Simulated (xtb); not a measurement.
# doublet C4H8S+: levels of theory compared

We compute a comparison of 3 runs (GFN2-xTB, GFN0-xTB, GFN1-xTB) of doublet C4H8S+. 

The results are computed with xtb 6.7.1.

11 further runs of the same task are left out: 11 set aside as unsound or not needed.

## 1. The structure to begin with

C4H8S+: 13 atoms, total charge +1, spin state doublet. As SMILES of the parent species, `C[C@@H]1C[C@H]1S`. The coordinates come from a GFN2-xTB relaxation. This is one conformer, not always the lowest. That shape belongs to the parent species and isn't relaxed for this state.

Bond lengths: C1–C2 1.507 Å, C2–C3 1.499 Å, C2–C4 1.499 Å, C3–C4 1.499 Å, C4–S5 1.802 Å, C1–H6 1.089 Å, C1–H7 1.088 Å, C1–H8 1.089 Å, C2–H9 1.084 Å, C3–H10 1.079 Å, C3–H11 1.080 Å, C4–H12 1.082 Å, S5–H13 1.334 Å. Some angles: C1–C2–C3 120.5°, C1–C2–C4 119.6°, C3–C2–C4 60.0°, C2–C3–C4 60.0°, C2–C4–C3 60.0°, C2–C4–S5 119.6°, C3–C4–S5 117.9°, C1–C2–H9 114.1°, C3–C2–H9 116.2°, C4–C2–H9 116.1°.

## 2. Energy and forces at GFN2-xTB (run 1)

Input file start.xyz:

```xyz
13

C     -0.95869     0.86084    -1.03815
C      0.24975     0.38129    -0.27624
C      0.73215    -1.02970    -0.42707
C      0.07738    -0.59490     0.84885
S      1.10857    -0.45025     2.32008
H     -1.41657     1.71158    -0.53601
H     -1.69909     0.06848    -1.12138
H     -0.67150     1.17060    -2.04152
H      1.01487     1.13644    -0.13868
H      1.79558    -1.21299    -0.41035
H      0.18153    -1.69953    -1.07072
H     -0.91186    -0.96913     1.07611
H      0.49788     0.62726     2.81508
```

Started as:

```
$ xtb --grad --json -c 1 --uhf 1 -- start.xyz | tee run.log
```

Standard output:

```text
* xtb version 6.7.1
[...]
          :  # basis functions                  34          :
[...]
          :  # electrons                        29          :
[...]
          :  Hamiltonian                  GFN2-xTB          :
[...]
          :  net charge                          1          :
          :  unpaired electrons                  1          :
[...]
   *** convergence criteria satisfied after 13 iterations ***
[...]
         ::                     SUMMARY                     ::
         :::::::::::::::::::::::::::::::::::::::::::::::::::::
         :: total energy             -15.370607776985 Eh    ::
         :: gradient norm              0.047413724003 Eh/a0 ::
         :: HOMO-LUMO gap              5.213330824738 eV    ::
         ::.................................................::
         :: SCC energy               -15.576250494072 Eh    ::
         :: -> isotropic ES            0.094366021065 Eh    ::
         :: -> anisotropic ES         -0.006621272658 Eh    ::
         :: -> anisotropic XC          0.009643161945 Eh    ::
         :: -> dispersion             -0.006458859912 Eh    ::
         :: repulsion energy           0.205642717087 Eh    ::
         :: add. restraining           0.000000000000 Eh    ::
         :: total charge               1.000000000000 e     ::
         :::::::::::::::::::::::::::::::::::::::::::::::::::::
[...]
        15        1.0000           -0.5967186             -16.2375 (HOMO)
        16                         -0.4051322             -11.0242 (LUMO)
[...]
     #   Z          covCN         q      C6AA      α(0)
     1   6          3.752    -0.128    23.026     6.843
     2   6          3.868     0.019    20.216     6.394
     3   6          3.822    -0.063    21.694     6.628
     4   6          3.851    -0.009    20.711     6.473
     5  16          1.922     0.209   132.795    19.395
     6   1          0.925     0.116     1.644     2.005
     7   1          0.925     0.089     1.890     2.150
     8   1          0.925     0.132     1.522     1.929
     9   1          0.925     0.090     1.876     2.142
    10   1          0.926     0.103     1.762     2.076
    11   1          0.926     0.112     1.680     2.027
    12   1          0.926     0.128     1.548     1.946
    13   1          0.923     0.203     1.084     1.628
[...]
molecular dipole:
                 x           y           z       tot (Debye)
 q only:        0.357       0.044       1.392
   full:        0.276       0.076       1.507       3.898
molecular quadrupole (traceless):
[...]
          | TOTAL ENERGY              -15.370607776985 Eh   |
          | GRADIENT NORM               0.047413724003 Eh/α |
          | HOMO-LUMO GAP               5.213330824738 eV   |
           -------------------------------------------------
[...]
```

Standard error:

```text
normal termination of xtb
```

Run time: 0.035 s. Hardware: 1 thread of Arm Neoverse N1, shared host.

## 3. Energy and forces at GFN0-xTB (run 2)

Changes to start.xyz since step 2:

```diff
@@ -1,3 +1,3 @@
 13
-
+start
 C     -0.95869     0.86084    -1.03815
```

Started as:

```
$ xtb start.xyz --chrg 1 --uhf 1 --json --grad --gfn 0 > start.out
```

Standard output (excerpt; [...] marks lines left out):

```text
* xtb version 6.7.1
[...]
          :  # basis functions                  42          :
[...]
          :  # electrons                        29          :
[...]
 Zeroth order Hamiltonian       ...        0 min,  0.001 sec ( 13.033%)
[...]
         ::                     SUMMARY                     ::
         :::::::::::::::::::::::::::::::::::::::::::::::::::::
         :: total energy             -14.373247795991 Eh    ::
         :: gradient norm              0.031328787720 Eh/a0 ::
         :: HOMO-LUMO gap              4.935382570010 eV    ::
         ::.................................................::
         :: H0 energy                -15.928783973935 Eh    ::
         :: repulsion energy           0.218177968480 Eh    ::
         :: electrostat energy         1.340398652518 Eh    ::
         :: -> Gsolv                   0.000000000000 Eh    ::
         ::    -> Gsasa                0.000000000000 Eh    ::
         ::    -> Gshift               0.000000000000 Eh    ::
         :: dispersion energy         -0.003040443053 Eh    ::
         :: short-range corr.          0.000000000000 Eh    ::
         :: add. restraining           0.000000000000 Eh    ::
         :: total charge               1.000000000000 e     ::
         :::::::::::::::::::::::::::::::::::::::::::::::::::::
[...]
        15        1.0000           -0.4014437             -10.9238 (HOMO)
        16                         -0.2200717              -5.9885 (LUMO)
[...]
          | TOTAL ENERGY              -14.373247795991 Eh   |
          | GRADIENT NORM               0.031328787720 Eh/α |
          | HOMO-LUMO GAP               4.935382570010 eV   |
           -------------------------------------------------
[...]
```

Standard error:

```text
normal termination of xtb
```

It took 0.034 s on 1 thread of Arm Neoverse N1, shared host.

## 4. Energy and forces at GFN1-xTB (run 3)

Changes to start.xyz since step 3:

```diff
@@ -1,3 +1,3 @@
 13
-start
+
 C     -0.95869     0.86084    -1.03815
```

Started as:

```
$ xtb start.xyz --chrg 1 --uhf 1 --grad --gfn 1 > start.out 2> xtb.err
```

Standard output:

```text
* xtb version 6.7.1
[...]
          :  # basis functions                  42          :
[...]
          :  # electrons                        29          :
[...]
          :  Hamiltonian                  GFN1-xTB          :
[...]
          :  net charge                          1          :
          :  unpaired electrons                  1          :
[...]
   *** convergence criteria satisfied after 14 iterations ***
[...]
         ::                     SUMMARY                     ::
         :::::::::::::::::::::::::::::::::::::::::::::::::::::
         :: total energy             -15.917368900475 Eh    ::
         :: gradient norm              0.062817587224 Eh/a0 ::
         :: HOMO-LUMO gap              5.896054266350 eV    ::
         ::.................................................::
         :: SCC energy               -16.112610101478 Eh    ::
         :: -> electrostatic           0.110723794181 Eh    ::
         :: repulsion energy           0.199877076823 Eh    ::
         :: dispersion energy         -0.004635875820 Eh    ::
         :: halogen bond corr.         0.000000000000 Eh    ::
         :: add. restraining           0.000000000000 Eh    ::
         :: total charge               1.000000000002 e     ::
         :::::::::::::::::::::::::::::::::::::::::::::::::::::
[...]
        15        1.0000           -0.6484860             -17.6462 (HOMO)
        16                         -0.4318100             -11.7501 (LUMO)
[...]
     #   Z sym  total        # sym  WBO       # sym  WBO       # sym  WBO
 ---------------------------------------------------------------------------
     1   6      3.985 --     2      1.061     7      0.982     6      0.931
                             8      0.917
     2   6      3.913 --     1      1.061     9      0.969     3      0.862
                             4      0.825     5      0.159
     3   6      3.933 --     4      1.020    10      0.965    11      0.962
                             2      0.862
     4   6      3.898 --     5      1.092     3      1.020    12      0.934
                             2      0.825
     5  16      2.440 --     4      1.092    13      0.933     2      0.159
     6   1      0.991 --     1      0.931
     7   1      0.994 --     1      0.982
     8   1      0.987 --     1      0.917
     9   1      1.000 --     2      0.969
[...]
          | TOTAL ENERGY              -15.917368900475 Eh   |
          | GRADIENT NORM               0.062817587224 Eh/α |
          | HOMO-LUMO GAP               5.896054266350 eV   |
           -------------------------------------------------
[...]
```

Standard error:

```text
normal termination of xtb
```

Wall time 0.039 s (1 thread of Arm Neoverse N1, shared host).

## 5. All runs side by side

```csv
run,level,energy (Eh),HOMO energy (eV),LUMO energy (eV),dispersion energy (kJ/mol),wall time
1,GFN2-xTB,-15.370608,-16.24,-11.02,-16.96,0.035 s
2,GFN0-xTB,-14.373248,-10.92,-5.99,-7.98,0.034 s
3,GFN1-xTB,-15.917369,-17.65,-11.75,-12.17,0.039 s
```

## 6. Summary of results

| quantity | value |
| --- | --- |
| run 3: total energy | -15.91737 Eh |
| run 3: HOMO energy (partly filled) | -17.65 eV |
| run 3: LUMO energy | -11.75 eV |
| run 3: dispersion energy | -12.17 kJ/mol |
| run 3: largest force on an atom | 1.839 eV/Å |

What this shows: Force-field and semi-empirical energies have zeros of their own, so their totals don't compare. All runs together took 0.11 s, the longest 0.039 s.
